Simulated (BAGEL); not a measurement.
# PBE0/6-31G(d) (density fitting with cc-pvqz-jkfit, spherical functions) run of C6H10 (3-methylcyclopentene)

Aim: the energy change on altering one bond length of C6H10 (3-methylcyclopentene) at PBE0/6-31G* (density fitting with cc-pvqz-jkfit, spherical functions), from 2 runs. 

Program for the calculation: BAGEL 1.2.2.

## Step 1: The structure to begin with

C6H10: 16 atoms, total charge 0, spin state singlet. As SMILES, `CC1C=CCC1`. Geometry: relaxed at PBE0-D4/def2-TZVP. This is one conformer, not always the lowest.

Bond lengths: C1–C2 1.526 Å, C2–C3 1.504 Å, C3–C4 1.328 Å, C4–C5 1.500 Å, C2–C6 1.543 Å, C5–C6 1.538 Å, C1–H7 1.093 Å, C1–H8 1.094 Å, C1–H9 1.093 Å, C2–H10 1.096 Å, C3–H11 1.085 Å, C4–H12 1.084 Å, C5–H13 1.094 Å, C5–H14 1.097 Å, C6–H15 1.093 Å, C6–H16 1.092 Å. Some angles: C1–C2–C3 111.4°, C1–C2–C6 113.4°, C3–C2–C6 102.3°, C2–C3–C4 112.4°, C3–C4–C5 111.9°, C4–C5–C6 102.9°, C2–C6–C5 106.1°, C1–C2–H10 108.1°, C3–C2–H10 111.1°, C6–C2–H10 110.6°.

## Step 2: The energy at PBE0/6-31G(d) (density fitting with cc-pvqz-jkfit, spherical functions)

Input file calc.json:

```json
{ "bagel" : [

{
  "title" : "molecule",
  "basis" : "6-31gs.json",
  "df_basis" : "cc-pvqz-jkfit",
  "angstrom" : "true",
  "geometry" : [
    { "atom" : "C", "xyz" : [      -0.586730,      -0.470560,       1.710930 ] },
    { "atom" : "C", "xyz" : [       0.393700,       0.225120,       0.770530 ] },
    { "atom" : "C", "xyz" : [       1.117260,      -0.765490,      -0.100350 ] },
    { "atom" : "C", "xyz" : [       0.703660,      -0.726470,      -1.361210 ] },
    { "atom" : "C", "xyz" : [      -0.348860,       0.321200,      -1.573850 ] },
    { "atom" : "C", "xyz" : [      -0.295020,       1.133300,      -0.268910 ] },
    { "atom" : "H", "xyz" : [      -0.073410,      -1.178140,       2.367300 ] },
    { "atom" : "H", "xyz" : [      -1.335880,      -1.028830,       1.142510 ] },
    { "atom" : "H", "xyz" : [      -1.107490,       0.255100,       2.341330 ] },
    { "atom" : "H", "xyz" : [       1.098100,       0.802630,       1.379800 ] },
    { "atom" : "H", "xyz" : [       1.844400,      -1.466730,       0.294740 ] },
    { "atom" : "H", "xyz" : [       1.044910,      -1.389150,      -2.148560 ] },
    { "atom" : "H", "xyz" : [      -0.158950,       0.940160,      -2.455500 ] },
    { "atom" : "H", "xyz" : [      -1.328330,      -0.146410,      -1.735090 ] },
    { "atom" : "H", "xyz" : [       0.312850,       2.027170,      -0.427860 ] },
    { "atom" : "H", "xyz" : [      -1.280210,       1.467110,       0.064210 ] }
  ]
},

{ "title" : "ks", "xc_func" : "pbe0", "charge" : 0 },

{ "title" : "print", "file" : "orbitals.molden", "orbitals" : "true" }

]}
```

The basis set 6-31G* is read from a file made from the Basis Set Exchange's data (not shown).

Started as:

```sh
BAGEL_NUM_THREADS=1 BAGEL calc.json > calc.out
```

The program printed:

```text
* using 1 threads per process

  ===============================================================
  ===============================================================

  *** Geometry ***

  { "atom" : "C", "xyz" : [     -1.108759,     -0.889230,      3.233189 ] },
  { "atom" : "C", "xyz" : [      0.743985,      0.425415,      1.456091 ] },
  { "atom" : "C", "xyz" : [      2.111315,     -1.446566,     -0.189634 ] },
  { "atom" : "C", "xyz" : [      1.329725,     -1.372829,     -2.572314 ] },
  { "atom" : "C", "xyz" : [     -0.659250,      0.606980,     -2.974145 ] },
  { "atom" : "C", "xyz" : [     -0.557507,      2.141627,     -0.508166 ] },
  { "atom" : "H", "xyz" : [     -0.138725,     -2.226362,      4.473549 ] },
  { "atom" : "H", "xyz" : [     -2.524447,     -1.944207,      2.159031 ] },
  { "atom" : "H", "xyz" : [     -2.092853,      0.482069,      4.424472 ] },
  { "atom" : "H", "xyz" : [      2.075108,      1.516751,      2.607444 ] },
  { "atom" : "H", "xyz" : [      3.485411,     -2.771718,      0.556978 ] },
  { "atom" : "H", "xyz" : [      1.974594,     -2.625113,     -4.060190 ] },
  { "atom" : "H", "xyz" : [     -0.300372,      1.776645,     -4.640223 ] },
  { "atom" : "H", "xyz" : [     -2.510180,     -0.276675,     -3.278845 ] },
  { "atom" : "H", "xyz" : [      0.591201,      3.830796,     -0.808538 ] },
  { "atom" : "H", "xyz" : [     -2.419246,      2.772436,      0.121339 ] },

  Number of auxiliary basis functions:     1146

  Since a DF basis is specified, we compute 2- and 3-index integrals:
    o Being stored without compression. Storage requirement is 0.099 GB

  Number of basis functions:      104
  Number of electrons      :       46

    * METHOD: MOLECULE                             2.42

  *** Kohn-Sham DFT ***

    * Removing 35483 points whose weight is below 1.00e-10
    * Grid points: 203013

  === Nuclear Repulsion ===
   237.2271742683

       - DIIS with orbital gradients will be used.

  === KS iteration (pbe0 / 6-31gs.json) ===
      0       -181.01076962          0.16346950           1.24
      1       -163.42545397          0.13711911           1.21
      2       -179.65675325          0.16989043           1.22
      3       -213.65364665          0.10461609           1.21
      4       -221.32136215          0.10181451           1.23
      5       -233.74586828          0.02740074           1.24
      6       -233.96590290          0.02184765           1.25
      7       -234.33039717          0.00462047           1.25
      8       -234.34008895          0.00334561           1.16
      9       -234.34774290          0.00091747           1.19
     10       -234.34831897          0.00022286           1.19
     11       -234.34833850          0.00013404           1.20
     12       -234.34835054          0.00004777           1.21
     13       -234.34835196          0.00000319           1.21
     14       -234.34835196          0.00000306           1.24
     15       -234.34835197          0.00000036           1.25
     16       -234.34835197          0.00000010           1.28
     17       -234.34835197          0.00000005           1.25
     18       -234.34835197          0.00000001           1.23
     19       -234.34835197          0.00000001           1.21
    * SCF iteration converged.

    * Permanent dipole moment:
           (    0.039096,    -0.030362,    -0.006474) a.u.

    * METHOD: KS                                  26.61

    * METHOD: PRINT                                0.03

  ===============================================================
```

It took 29 s on 1 thread of Arm Neoverse V1, shared host; peak memory 0.95 GiB.

## Step 3: The distorted shape

Input file job.json:

```json
{ "bagel" : [

{
  "title" : "molecule",
  "basis" : "6-31gs.json",
  "df_basis" : "cc-pvqz-jkfit",
  "angstrom" : true,
  "geometry" : [
    { "atom" : "C", "xyz" : [   -1.432016,   -1.163577,    0.979800 ] },
    { "atom" : "C", "xyz" : [   -0.451586,   -0.467897,    0.039400 ] },
    { "atom" : "C", "xyz" : [    0.271974,   -1.458507,   -0.831480 ] },
    { "atom" : "C", "xyz" : [   -0.141626,   -1.419487,   -2.092340 ] },
    { "atom" : "C", "xyz" : [   -1.194146,   -0.371817,   -2.304980 ] },
    { "atom" : "C", "xyz" : [   -1.140306,    0.440283,   -1.000040 ] },
    { "atom" : "H", "xyz" : [   -0.918696,   -1.871157,    1.636170 ] },
    { "atom" : "H", "xyz" : [   -2.181166,   -1.721847,    0.411380 ] },
    { "atom" : "H", "xyz" : [   -1.952776,   -0.437917,    1.610200 ] },
    { "atom" : "H", "xyz" : [    1.098100,    0.802630,    1.379800 ] },
    { "atom" : "H", "xyz" : [    0.999114,   -2.159747,   -0.436390 ] },
    { "atom" : "H", "xyz" : [    0.199624,   -2.082167,   -2.879690 ] },
    { "atom" : "H", "xyz" : [   -1.004236,    0.247143,   -3.186630 ] },
    { "atom" : "H", "xyz" : [   -2.173616,   -0.839427,   -2.466220 ] },
    { "atom" : "H", "xyz" : [   -0.532436,    1.334153,   -1.158990 ] },
    { "atom" : "H", "xyz" : [   -2.125496,    0.774093,   -0.666920 ] }
  ]
},
{
  "title" : "ks",
  "xc_func" : "pbe0"
},
{
  "title" : "print",
  "file" : "orbitals.molden",
  "orbitals" : true
}

]}
```

The basis set 6-31G* is read from a file made from the Basis Set Exchange's data (not shown).

Started as:

```sh
BAGEL_NUM_THREADS=1 BAGEL job.json > job.out
```

The program printed:

```text
* using 1 threads per process

  ===============================================================
  ===============================================================

  *** Geometry ***

  { "atom" : "C", "xyz" : [     -2.706118,     -2.198842,      1.851554 ] },
  { "atom" : "C", "xyz" : [     -0.853374,     -0.884197,      0.074455 ] },
  { "atom" : "C", "xyz" : [      0.513956,     -2.756179,     -1.571269 ] },
  { "atom" : "C", "xyz" : [     -0.267634,     -2.682442,     -3.953950 ] },
  { "atom" : "C", "xyz" : [     -2.256609,     -0.702632,     -4.355781 ] },
  { "atom" : "C", "xyz" : [     -2.154866,      0.832014,     -1.889802 ] },
  { "atom" : "H", "xyz" : [     -1.736084,     -3.535974,      3.091913 ] },
  { "atom" : "H", "xyz" : [     -4.121806,     -3.253819,      0.777396 ] },
  { "atom" : "H", "xyz" : [     -3.690212,     -0.827543,      3.042837 ] },
  { "atom" : "H", "xyz" : [      2.075108,      1.516751,      2.607444 ] },
  { "atom" : "H", "xyz" : [      1.888052,     -4.081330,     -0.824658 ] },
  { "atom" : "H", "xyz" : [      0.377235,     -3.934725,     -5.441825 ] },
  { "atom" : "H", "xyz" : [     -1.897731,      0.467033,     -6.021858 ] },
  { "atom" : "H", "xyz" : [     -4.107539,     -1.586287,     -4.660480 ] },
  { "atom" : "H", "xyz" : [     -1.006158,      2.521184,     -2.190174 ] },
  { "atom" : "H", "xyz" : [     -4.016605,      1.462824,     -1.260296 ] },

  Number of auxiliary basis functions:     1146

  Since a DF basis is specified, we compute 2- and 3-index integrals:
    o Being stored without compression. Storage requirement is 0.099 GB

  Number of basis functions:      104
  Number of electrons      :       46

    * METHOD: MOLECULE                             2.28

  *** Kohn-Sham DFT ***

    * Removing 34248 points whose weight is below 1.00e-10
    * Grid points: 204248

  === Nuclear Repulsion ===
   233.2454215188

       - DIIS with orbital gradients will be used.

  === KS iteration (pbe0 / 6-31gs.json) ===
      0       -179.84068119          0.16291813           1.19
      1       -162.73627082          0.13448387           1.19
      2       -178.93322715          0.16556589           1.15
      3       -214.45606782          0.09685572           1.20
      4       -228.74332580          0.07926138           1.16
      5       -233.70774252          0.02309491           1.19
      6       -233.38916174          0.02912388           1.19
      7       -234.13890388          0.00726320           1.21
      8       -234.13639790          0.00608259           1.19
      9       -234.18070588          0.00198977           1.21
     10       -234.18373501          0.00045805           1.26
     11       -234.18383052          0.00030046           1.25
     12       -234.18389437          0.00003869           1.23
     13       -234.18389522          0.00002159           1.28
     14       -234.18389535          0.00001470           1.23
     15       -234.18389546          0.00001124           1.29
     16       -234.18389559          0.00000134           1.22
     17       -234.18389559          0.00000051           1.23
     18       -234.18389559          0.00000018           1.24
     19       -234.18389559          0.00000008           1.23
     20       -234.18389559          0.00000003           1.21
     21       -234.18389559          0.00000002           1.25
     22       -234.18389559          0.00000001           1.21
    * SCF iteration converged.

    * Permanent dipole moment:
           (    0.713396,     0.539060,     0.745262) a.u.

    * METHOD: KS                                  30.12

    * METHOD: PRINT                                0.03

  ===============================================================
```

Wall time 33 s (1 thread of Arm Neoverse V1, shared host); peak memory 0.96 GiB.

## Step 4: Results

At PBE0/6-31G* (density fitting with cc-pvqz-jkfit, spherical functions):

```
                                                          quantity          value
                                         first shape: total energy  -234.34835 Eh
                                        first shape: dipole moment         0.13 D
                                          first shape: HOMO energy       -6.62 eV
                                          first shape: LUMO energy        1.08 eV
                                        first shape: HOMO–LUMO gap        7.69 eV
                                     distorted shape: total energy  -234.18390 Eh
                                    distorted shape: dipole moment         2.96 D
                                      distorted shape: HOMO energy       -5.83 eV
                                      distorted shape: LUMO energy       -2.16 eV
                                    distorted shape: HOMO–LUMO gap        3.67 eV
energy change with the C2–H10 bond stretched from 1.096 to 2.411 Å       4.475 eV
```

What this shows: One bond (distorted shape) is far stretched, which a spin-restricted single reference describes badly; a broken-symmetry solution may lie lower. With the C2–H10 bond stretched from 1.096 to 2.411 Å the energy rises by 4.48 eV (432 kJ/mol). The first shape isn't relaxed at this level, so the change isn't measured from a minimum. A restricted reference can't describe the breaking bond well at this length.
